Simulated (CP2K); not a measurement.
**PBE0/6-31G(d) (spherical functions) run of C4H8O (butyraldehyde)**

What is the energy change on altering one bond length of C4H8O (butyraldehyde) at PBE0/6-31G* (spherical functions)? 

The calculation is run with CP2K 2026.2.

## (1) Starting point

C4H8O: 13 atoms, total charge 0, spin state singlet. As SMILES, `CCCC=O`. Geometry: relaxed at PBE0-D4/def2-TZVP. This is one conformer, not always the lowest.

Bond lengths: C1–C2 1.520 Å, C2–C3 1.518 Å, C3–C4 1.499 Å, C4–O5 1.201 Å, C1–H6 1.092 Å, C1–H7 1.094 Å, C1–H8 1.091 Å, C2–H9 1.094 Å, C2–H10 1.094 Å, C3–H11 1.099 Å, C3–H12 1.099 Å, C4–H13 1.113 Å. Some angles: C1–C2–C3 113.0°, C2–C3–C4 115.1°, C3–C4–O5 125.2°, C1–C2–H9 109.7°, C1–C2–H10 109.6°, C3–C2–H9 108.7°, C3–C2–H10 108.7°, C2–C1–H6 111.1°, C2–C1–H7 111.1°, C2–C1–H8 111.1°.

## (2) A single-point energy at PBE0/6-31G(d) (spherical functions)

molecule.xyz

```xyz
13

C     -1.358800     0.247600     0.768800
C      0.157400     0.343500     0.817500
C      0.841700    -0.545800    -0.204400
C      0.730100    -0.083300    -1.626300
O      0.239700     0.954200    -1.979300
H     -1.817000     0.888100     1.525300
H     -1.694400    -0.776900     0.955600
H     -1.740200     0.557700    -0.205500
H      0.513100     0.070500     1.815300
H      0.465500     1.378500     0.645000
H      0.464500    -1.576800    -0.164500
H      1.919000    -0.637400    -0.005700
H      1.164600    -0.781200    -2.376600
```

molecule.inp

```
&GLOBAL
   PROJECT molecule
   RUN_TYPE ENERGY
   PRINT_LEVEL MEDIUM
&END GLOBAL

&FORCE_EVAL
   METHOD Quickstep
   &DFT
      BASIS_SET_FILE_NAME ./6_31gs.basis
      POTENTIAL_FILE_NAME POTENTIAL
      CHARGE 0
      MULTIPLICITY 1
      &QS
         METHOD GAPW
         EPS_DEFAULT 1.0E-10
      &END QS
      &MGRID
         CUTOFF 280
         REL_CUTOFF 50
         NGRIDS 4
      &END MGRID
      &POISSON
         PERIODIC NONE
         POISSON_SOLVER MULTIPOLE
      &END POISSON
      &SCF
         SCF_GUESS ATOMIC
         EPS_SCF 1.0E-07
         MAX_SCF 80
         ADDED_MOS 10
         &DIAGONALIZATION
            ALGORITHM STANDARD
         &END DIAGONALIZATION
         &MIXING
            METHOD DIRECT_P_MIXING
            ALPHA 0.4
         &END MIXING
      &END SCF
      &XC
         &XC_FUNCTIONAL
            &HYB_GGA_XC_PBEH
            &END HYB_GGA_XC_PBEH
         &END XC_FUNCTIONAL
         &HF
            FRACTION 0.25
            &SCREENING
               EPS_SCHWARZ 1.0E-10
               SCREEN_ON_INITIAL_P F
            &END SCREENING
            &INTERACTION_POTENTIAL
               POTENTIAL_TYPE COULOMB
            &END INTERACTION_POTENTIAL
            &MEMORY
               MAX_MEMORY 1050
            &END MEMORY
         &END HF
      &END XC
      &PRINT
         &MOMENTS
            PERIODIC F
            REFERENCE COM
            MAX_MOMENT 1
         &END MOMENTS
         &MO ON
            ENERGIES T
            OCCUPATION_NUMBERS T
            NDIGITS 6
            &EACH
               QS_SCF 0
            &END EACH
            ADD_LAST NUMERIC
         &END MO
         &LOWDIN ON
         &END LOWDIN
         &HIRSHFELD OFF
         &END HIRSHFELD
      &END PRINT
   &END DFT
   &SUBSYS
      &CELL
         ABC [angstrom] 10.7 10 11.2
         PERIODIC NONE
      &END CELL
      &TOPOLOGY
         COORD_FILE_NAME molecule.xyz
         COORD_FILE_FORMAT XYZ
         &CENTER_COORDINATES
         &END CENTER_COORDINATES
      &END TOPOLOGY
      &KIND C
         BASIS_SET 6-31Gs
         POTENTIAL ALL
         LEBEDEV_GRID 194
         RADIAL_GRID 100
      &END KIND
      &KIND O
         BASIS_SET 6-31Gs
         POTENTIAL ALL
         LEBEDEV_GRID 194
         RADIAL_GRID 100
      &END KIND
      &KIND H
         BASIS_SET 6-31Gs
         POTENTIAL ALL
         LEBEDEV_GRID 194
         RADIAL_GRID 100
      &END KIND
   &END SUBSYS
&END FORCE_EVAL
```

The run is started by

```console
$ OMP_NUM_THREADS=1 cp2k.psmp -i molecule.inp > molecule.out 2>&1
```

Standard output:

```text
CP2K| version string:                                       CP2K version 2026.2
[...]
 GLOBAL| Method name                                                        CP2K
[...]
 GLOBAL| Run type                                                         ENERGY
[...]
 DFT| Spin restricted Kohn-Sham (RKS) calculation                            RKS
 DFT| Multiplicity                                                             1
[...]
 DFT| Charge                                                                   0
[...]
 FUNCTIONAL| HYB_GGA_XC_PBEH:
[...]
 QS| Method:                                                                GAPW
[...]
 QS| Density cutoff [a.u.]:                                                140.0
[...]
 QS| Relative density cutoff [a.u.]:                                        25.0
[...]
                             - Atoms:                                         13
[...]
                             - Spherical basis functions:                     86
[...]
 Number of electrons:                                                         40
[...]
     1 P_Mix/Diag. 0.40E+00    5.1     0.50677857      -233.1423408284 -2.33E+02
[...]
    16 DIIS/Diag.  0.79E-07    1.8     0.00000003      -232.1747861151  7.96E-13
  *** SCF run converged in    16 steps ***
[...]
  Overlap energy of the core charge distribution:               0.00000860504054
  Self energy of the core charge distribution:               -200.64489837502853
  Core Hamiltonian energy:                                    -31.60916086529494
  Hartree energy:                                              72.62478273405564
  Exchange-correlation energy:                                -10.80284477397418
  Hartree-Fock Exchange energy:                                -7.95433677566719
[...]
                     Mulliken Population Analysis
 #  Atom  Element  Kind  Atomic population                           Net charge
       1     C        1          6.532426                             -0.532426
       2     C        1          6.320268                             -0.320268
       3     C        1          6.427241                             -0.427241
       4     C        1          5.763795                              0.236205
       5     O        2          8.372722                             -0.372722
       6     H        3          0.822646                              0.177354
       7     H        3          0.835071                              0.164929
       8     H        3          0.803551                              0.196449
       9     H        3          0.829422                              0.170578
      10     H        3          0.810366                              0.189634
      11     H        3          0.808977                              0.191023
      12     H        3          0.800950                              0.199050
[...]
  Dipole moment [Debye]
    X=  0.9252060E+00 Y= -0.1927789E+01 Z=  0.1248905E+01  Total=      2.4763161
 ENERGY| Total FORCE_EVAL ( QS ) energy [hartree]           -232.174786115123453
[...]
```

Wall time 39 s (1 thread of Intel Xeon Platinum 8375C at 2.90GHz (Ice Lake), shared host); peak memory 0.74 GiB.

## (3) The distorted shape, same level

molecule.xyz

```xyz
13

C     -1.057042     1.072393     0.736880
C      0.459158     1.168293     0.785580
C      1.143458     0.278993    -0.236320
C      1.031858     0.741493    -1.658220
O      0.541458     1.778993    -2.011220
H     -1.515242     1.712893     1.493380
H     -1.392642     0.047893     0.923680
H     -1.438442     1.382493    -0.237420
H      0.814858     0.895293     1.783380
H      0.767258     2.203293     0.613080
H      0.464500    -1.576800    -0.164500
H      2.220758     0.187393    -0.037620
H      1.466358     0.043593    -2.408520
```

job.inp

```
&GLOBAL
 PROJECT_NAME job
 RUN_TYPE ENERGY
 PRINT_LEVEL MEDIUM
&END GLOBAL
&FORCE_EVAL
 METHOD QS
 &DFT
  BASIS_SET_FILE_NAME ./6_31gs.basis
  POTENTIAL_FILE_NAME POTENTIAL
  &QS
   METHOD GAPW
   EPS_DEFAULT 1.0E-10
  &END QS
  &MGRID
   CUTOFF 280
   REL_CUTOFF 50
   NGRIDS 4
  &END MGRID
  &POISSON
   PERIODIC NONE
   POISSON_SOLVER MULTIPOLE
  &END POISSON
  &SCF
   SCF_GUESS ATOMIC
   EPS_SCF 1.0E-07
   MAX_SCF 150
   ADDED_MOS 5
   &DIAGONALIZATION
    ALGORITHM STANDARD
   &END DIAGONALIZATION
   &MIXING
    METHOD DIRECT_P_MIXING
    ALPHA 0.4
   &END MIXING
  &END SCF
  &XC
   &XC_FUNCTIONAL
    &HYB_GGA_XC_PBEH
    &END HYB_GGA_XC_PBEH
   &END XC_FUNCTIONAL
   &HF
    FRACTION 0.25
    &SCREENING
     EPS_SCHWARZ 1.0E-10
    &END SCREENING
    &MEMORY
     MAX_MEMORY 1050
    &END MEMORY
   &END HF
  &END XC
  &PRINT
   &MOMENTS
    PERIODIC F
    REFERENCE COM
    MAX_MOMENT 1
   &END MOMENTS
   &MO ON
    ENERGIES T
    OCCUPATION_NUMBERS T
    NDIGITS 6
    &EACH
     QS_SCF 0
    &END EACH
    ADD_LAST NUMERIC
   &END MO
   &LOWDIN ON
   &END LOWDIN
   &HIRSHFELD OFF
   &END HIRSHFELD
  &END PRINT
 &END DFT
 &SUBSYS
  &CELL
   ABC 10.7 10.8 11.2
   PERIODIC NONE
  &END CELL
  &TOPOLOGY
   COORD_FILE_NAME molecule.xyz
   COORD_FILE_FORMAT XYZ
   &CENTER_COORDINATES
   &END CENTER_COORDINATES
  &END TOPOLOGY
  &KIND C
   BASIS_SET 6-31Gs
   POTENTIAL ALL
   LEBEDEV_GRID 194
   RADIAL_GRID 100
  &END KIND
  &KIND O
   BASIS_SET 6-31Gs
   POTENTIAL ALL
   LEBEDEV_GRID 194
   RADIAL_GRID 100
  &END KIND
  &KIND H
   BASIS_SET 6-31Gs
   POTENTIAL ALL
   LEBEDEV_GRID 194
   RADIAL_GRID 100
  &END KIND
 &END SUBSYS
&END FORCE_EVAL
```

The run is started by

```console
$ OMP_NUM_THREADS=1 cp2k.psmp -i job.inp > job.out 2>&1
```

Standard output, cut to the lines that bear on the results:

```text
CP2K| version string:                                       CP2K version 2026.2
[...]
 GLOBAL| Method name                                                        CP2K
[...]
 GLOBAL| Run type                                                         ENERGY
[...]
 DFT| Spin restricted Kohn-Sham (RKS) calculation                            RKS
 DFT| Multiplicity                                                             1
[...]
 DFT| Charge                                                                   0
[...]
 FUNCTIONAL| HYB_GGA_XC_PBEH:
[...]
 QS| Method:                                                                GAPW
[...]
 QS| Density cutoff [a.u.]:                                                140.0
[...]
 QS| Relative density cutoff [a.u.]:                                        25.0
[...]
                             - Atoms:                                         13
[...]
                             - Spherical basis functions:                     86
[...]
 Number of electrons:                                                         40
[...]
     1 P_Mix/Diag. 0.40E+00    4.9     0.50242080      -232.8892020026 -2.33E+02
[...]
    19 DIIS/Diag.  0.52E-07    2.7     0.00000007      -232.0527588488  2.27E-13
  *** SCF run converged in    19 steps ***
[...]
  Overlap energy of the core charge distribution:               0.00000790214252
  Self energy of the core charge distribution:               -200.64489837502853
  Core Hamiltonian energy:                                    -31.99279617781642
  Hartree energy:                                              72.98459774755142
  Exchange-correlation energy:                                -10.67310848061673
  Hartree-Fock Exchange energy:                                -7.90217293839302
[...]
                     Mulliken Population Analysis
 #  Atom  Element  Kind  Atomic population                           Net charge
       1     C        1          6.525422                             -0.525422
       2     C        1          6.346362                             -0.346362
       3     C        1          6.230937                             -0.230937
       4     C        1          5.781267                              0.218733
[...]
  Dipole moment [Debye]
    X=  0.1070024E+01 Y= -0.9298035E+00 Z=  0.1300892E+01  Total=      1.9240077
 ENERGY| Total FORCE_EVAL ( QS ) energy [hartree]           -232.052758848811692
[...]
```

It took 54 s on 1 thread of Intel Xeon Platinum 8375C at 2.90GHz (Ice Lake), shared host; peak memory 0.8 GiB.

## (4) Results

At PBE0/6-31G* (spherical functions):

| quantity | value |
| --- | --- |
| first shape: total energy | -232.17479 Eh |
| first shape: dipole moment | 2.48 D |
| first shape: HOMO energy | -7.13 eV |
| first shape: LUMO energy | -0.20 eV |
| first shape: HOMO–LUMO gap | 6.94 eV |
| distorted shape: total energy | -232.05276 Eh |
| distorted shape: dipole moment | 1.92 D |
| distorted shape: HOMO energy | -7.35 eV |
| distorted shape: LUMO energy | -2.23 eV |
| distorted shape: HOMO–LUMO gap | 5.12 eV |
| energy change with the C3–H11 bond stretched from 1.099 to 1.977 Å | 3.321 eV |

In words: With the C3–H11 bond stretched from 1.099 to 1.977 Å the energy rises by 3.32 eV (320 kJ/mol). The first shape isn't relaxed at this level, so the change isn't measured from a minimum. A restricted reference can't describe the breaking bond well at this length.
